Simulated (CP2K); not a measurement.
**HF/3-21G run of C2H5NS (SMILES [H]/N=C(/C)S)**

What is the energy change on altering one bond length of C2H5NS at HF/3-21G? 

The results are computed with CP2K 2026.2.

3 further runs of the same task are left out: 3 that didn't finish.

### 1 The system as given

C2H5NS has 9 atoms, charge 0, and is taken as a singlet. SMILES: `[H]/N=C(/C)S`. Geometry: relaxed at PBE0-D4/def2-TZVP. This is one conformer, not always the lowest.

Bond lengths: C1–C2 1.494 Å, C2–N3 1.262 Å, C2–S4 1.781 Å, C1–H5 1.093 Å, C1–H6 1.093 Å, C1–H7 1.089 Å, N3–H8 1.019 Å, S4–H9 1.342 Å. Some angles: C1–C2–N3 121.1°, C1–C2–S4 116.7°, N3–C2–S4 122.2°, C2–C1–H5 110.6°, C2–C1–H6 110.6°, C2–C1–H7 108.9°, C2–N3–H8 112.9°, C2–S4–H9 97.8°, H5–C1–H6 107.8°, H5–C1–H7 109.5°.

### 2 A single-point energy at HF/3-21G

Contents of molecule.xyz:

```xyz
9

C      0.539700     0.823300    -0.338400
C     -0.043800    -0.522700    -0.054500
N      0.371500    -1.552400    -0.654500
S     -1.341500    -0.591100     1.162800
H      0.969200     1.255300     0.568800
H     -0.231300     1.507700    -0.700900
H      1.316700     0.718700    -1.094000
H     -0.111800    -2.401800    -0.366400
H     -1.380200     0.716700     1.459800
```

Contents of job.inp:

```
&global
  project_name job
  run_type ENERGY
  print_level MEDIUM
&end

&force_eval
  method Quickstep
  &dft
    basis_set_file_name ./3_21g.basis
    potential_file_name POTENTIAL
    charge 0
    multiplicity 1
    &qs
      method GAPW
      eps_default 1.0E-10
    &end
    &mgrid
      cutoff 280
      rel_cutoff 50
      ngrids 4
    &end
    &poisson
      periodic NONE
      poisson_solver MULTIPOLE
    &end
    &scf
      scf_guess ATOMIC
      eps_scf 1.0E-06
      max_scf 30
      &ot ON
        minimizer DIIS
        preconditioner FULL_ALL
      &end
      &outer_scf
        eps_scf 1.0E-06
        max_scf 8
      &end
    &end
    &xc
      &xc_functional NONE
      &end
      &hf
        fraction 1
        &screening
          eps_schwarz 1.0E-10
          screen_on_initial_p F
        &end
        &interaction_potential
          potential_type COULOMB
        &end
        &memory
          max_memory 1050
        &end
      &end
    &end
    &print
      &moments
        periodic F
        reference COM
        max_moment 1
      &end
      &mo_cubes
        nlumo 1
        nhomo -1
        write_cube F
      &end
      &lowdin ON
      &end
      &hirshfeld OFF
      &end
    &end
  &end
  &subsys
    &cell
      abc [angstrom] 9.7 10.9 9.6
      periodic NONE
    &end
    &topology
      coord_file_name molecule.xyz
      coord_file_format XYZ
      &center_coordinates
      &end
    &end
    &kind C
      basis_set 3-21G
      potential ALL
      lebedev_grid 194
      radial_grid 100
    &end
    &kind N
      basis_set 3-21G
      potential ALL
      lebedev_grid 194
      radial_grid 100
    &end
    &kind S
      basis_set 3-21G
      potential ALL
      lebedev_grid 194
      radial_grid 100
    &end
    &kind H
      basis_set 3-21G
      potential ALL
      lebedev_grid 194
      radial_grid 100
    &end
  &end
&end
```

On the command line:

```
OMP_NUM_THREADS=1 cp2k.psmp -i job.inp > job.out 2>&1
```

Output:

```text
CP2K| version string:                                       CP2K version 2026.2
[...]
 GLOBAL| Method name                                                        CP2K
[...]
 GLOBAL| Run type                                                         ENERGY
[...]
 DFT| Spin restricted Kohn-Sham (RKS) calculation                            RKS
 DFT| Multiplicity                                                             1
[...]
 DFT| Charge                                                                   0
[...]
 QS| Method:                                                                GAPW
[...]
 QS| Density cutoff [a.u.]:                                                140.0
[...]
 QS| Relative density cutoff [a.u.]:                                        25.0
[...]
                             - Atoms:                                          9
[...]
                             - Spherical basis functions:                     50
[...]
 Number of electrons:                                                         40
[...]
     1 OT DIIS     0.15E+00    1.0     0.49201516      -498.9808113391 -4.99E+02
[...]
    10 OT DIIS     0.15E+00    0.3     0.00000050      -527.8785456334 -8.13E-10
  *** SCF run converged in    10 steps ***
[...]
  Overlap energy of the core charge distribution:               0.00000565568198
  Self energy of the core charge distribution:               -285.02093190447408
  Core Hamiltonian energy:                                   -245.40833629979804
  Hartree energy:                                              89.99430353371378
  Exchange-correlation energy:                                  0.00000000000000
  Hartree-Fock Exchange energy:                               -43.66096874870111
[...]
                     Mulliken Population Analysis
 #  Atom  Element  Kind  Atomic population                           Net charge
       1     C        1          6.621095                             -0.621095
       2     C        1          6.036451                             -0.036451
       3     N        2          7.611673                             -0.611673
       4     S        3         15.826384                              0.173616
       5     H        4          0.773471                              0.226529
       6     H        4          0.773727                              0.226273
       7     H        4          0.730795                              0.269205
       8     H        4          0.703177                              0.296823
       9     H        4          0.923226                              0.076774
 # Total charge                             40.000000                 -0.000000
[...]
  Dipole moment [Debye]
    X= -0.3827646E+00 Y=  0.2025743E+01 Z=  0.7702277E+00  Total=      2.2007715
[...]
 HOMO - LUMO gap [eV] :   14.501628
 ENERGY| Total FORCE_EVAL ( QS ) energy [hartree]           -527.878545633350427
[...]
```

Run time: 14 s. Hardware: 1 thread of Arm Neoverse V1, shared host; peak memory 0.54 GiB.

### 3 The distorted shape at the same level

Contents of job.inp:

```
&GLOBAL
  PROJECT_NAME job
  RUN_TYPE ENERGY
  PRINT_LEVEL MEDIUM
&END GLOBAL

&FORCE_EVAL
  METHOD QS
  &DFT
    BASIS_SET_FILE_NAME ./3_21g.basis
    POTENTIAL_FILE_NAME POTENTIAL
    CHARGE 0
    MULTIPLICITY 1
    ! Quickstep
    &QS
      METHOD GAPW
      EPS_DEFAULT 1.0E-10
    &END QS
    &MGRID
      CUTOFF 280
      REL_CUTOFF 50
      NGRIDS 4
    &END MGRID
    &POISSON
      PERIODIC NONE
      POISSON_SOLVER MULTIPOLE
    &END POISSON
    ! self-consistent field
    &SCF
      SCF_GUESS ATOMIC
      EPS_SCF 1.0E-07
      MAX_SCF 150
      ADDED_MOS 5
      &DIAGONALIZATION
        ALGORITHM STANDARD
      &END DIAGONALIZATION
      &MIXING
        METHOD DIRECT_P_MIXING
        ALPHA 0.4
      &END MIXING
    &END SCF
    &XC
      &XC_FUNCTIONAL NONE
      &END XC_FUNCTIONAL
      ! exact exchange
      &HF
        FRACTION 1
        &SCREENING
          EPS_SCHWARZ 1.0E-10
          SCREEN_ON_INITIAL_P F
        &END SCREENING
        &INTERACTION_POTENTIAL
          POTENTIAL_TYPE COULOMB
        &END INTERACTION_POTENTIAL
        &MEMORY
          MAX_MEMORY 1050
        &END MEMORY
      &END HF
    &END XC
    ! extra output
    &PRINT
      &MOMENTS
        PERIODIC F
        REFERENCE COM
        MAX_MOMENT 1
      &END MOMENTS
      &MO ON
        ENERGIES T
        OCCUPATION_NUMBERS T
        NDIGITS 6
        &EACH
          QS_SCF 0
        &END EACH
        ADD_LAST NUMERIC
      &END MO
      &LOWDIN ON
      &END LOWDIN
      &HIRSHFELD OFF
      &END HIRSHFELD
    &END PRINT
  &END DFT
  &SUBSYS
    &CELL
      ABC [angstrom] 10.3 10.9 10.2
      PERIODIC NONE
    &END CELL
    &COORD
      C      1.188554     0.857500    -0.947054
      C      0.605054    -0.488500    -0.663154
      N      1.020354    -1.518200    -1.263154
      S     -1.341500    -0.591100     1.162800
      H      1.618054     1.289500    -0.039854
      H      0.417554     1.541900    -1.309554
      H      1.965554     0.752900    -1.702654
      H      0.537054    -2.367600    -0.975054
      H     -1.380200     0.716700     1.459800
    &END COORD
    &TOPOLOGY
      &CENTER_COORDINATES
      &END CENTER_COORDINATES
    &END TOPOLOGY
    &KIND C
      BASIS_SET 3-21G
      POTENTIAL ALL
      LEBEDEV_GRID 194
      RADIAL_GRID 100
    &END KIND
    &KIND N
      BASIS_SET 3-21G
      POTENTIAL ALL
      LEBEDEV_GRID 194
      RADIAL_GRID 100
    &END KIND
    &KIND S
      BASIS_SET 3-21G
      POTENTIAL ALL
      LEBEDEV_GRID 194
      RADIAL_GRID 100
    &END KIND
    &KIND H
      BASIS_SET 3-21G
      POTENTIAL ALL
      LEBEDEV_GRID 194
      RADIAL_GRID 100
    &END KIND
  &END SUBSYS
&END FORCE_EVAL
```

On the command line:

```
OMP_NUM_THREADS=1 cp2k.psmp job.inp > job.out
```

Output, shortened:

```text
CP2K| version string:                                       CP2K version 2026.2
[...]
 GLOBAL| Method name                                                        CP2K
[...]
 GLOBAL| Run type                                                         ENERGY
[...]
 DFT| Spin restricted Kohn-Sham (RKS) calculation                            RKS
 DFT| Multiplicity                                                             1
[...]
 DFT| Charge                                                                   0
[...]
 QS| Method:                                                                GAPW
[...]
 QS| Density cutoff [a.u.]:                                                140.0
[...]
 QS| Relative density cutoff [a.u.]:                                        25.0
[...]
                             - Atoms:                                          9
[...]
                             - Spherical basis functions:                     50
[...]
 Number of electrons:                                                         40
[...]
     1 P_Mix/Diag. 0.40E+00    1.0     0.65733712      -528.5339615017 -5.29E+02
[...]
    21 DIIS/Diag.  0.12E-06    0.4     0.00000009      -527.8045033392  1.14E-13
  *** SCF run converged in    21 steps ***
[...]
  Overlap energy of the core charge distribution:               0.00000563532409
  Self energy of the core charge distribution:               -285.02093190447408
  Core Hamiltonian energy:                                   -245.93426459182970
  Hartree energy:                                              90.52197896155688
  Exchange-correlation energy:                                  0.00000000000000
  Hartree-Fock Exchange energy:                               -43.42721361631630
[...]
                     Mulliken Population Analysis
 #  Atom  Element  Kind  Atomic population                           Net charge
       1     C        1          6.672588                             -0.672588
       2     C        1          5.574455                              0.425545
       3     N        2          7.615918                             -0.615918
       4     S        3         16.342541                             -0.342541
[...]
  Dipole moment [Debye]
    X=  0.2228749E+01 Y=  0.1904543E+01 Z= -0.1732427E+01  Total=      3.4052773
 ENERGY| Total FORCE_EVAL ( QS ) energy [hartree]           -527.804503339197140
[...]
```

Wall time 9.3 s (1 thread of Arm Neoverse V1, shared host); peak memory 0.6 GiB.

### 4 Summary of results

Level: HF/3-21G.

| quantity | value |
| --- | --- |
| first shape: total energy | -527.87855 Eh |
| first shape: dipole moment | 2.20 D |
| first shape: HOMO energy | -10.04 eV |
| first shape: LUMO energy | 4.46 eV |
| first shape: HOMO–LUMO gap | 14.50 eV |
| distorted shape: total energy | -527.80450 Eh |
| distorted shape: dipole moment | 3.41 D |
| distorted shape: HOMO energy | -9.23 eV |
| distorted shape: LUMO energy | 0.51 eV |
| distorted shape: HOMO–LUMO gap | 9.75 eV |
| energy change with the C2–S4 bond stretched from 1.781 to 2.671 Å | 2.015 eV |

One bond (distorted shape) is far stretched, which a spin-restricted single reference describes badly; a broken-symmetry solution may lie lower. With the C2–S4 bond stretched from 1.781 to 2.671 Å the energy rises by 2.01 eV (194 kJ/mol). The first shape isn't relaxed at this level, so the change isn't measured from a minimum. A restricted reference can't describe the breaking bond well at this length.
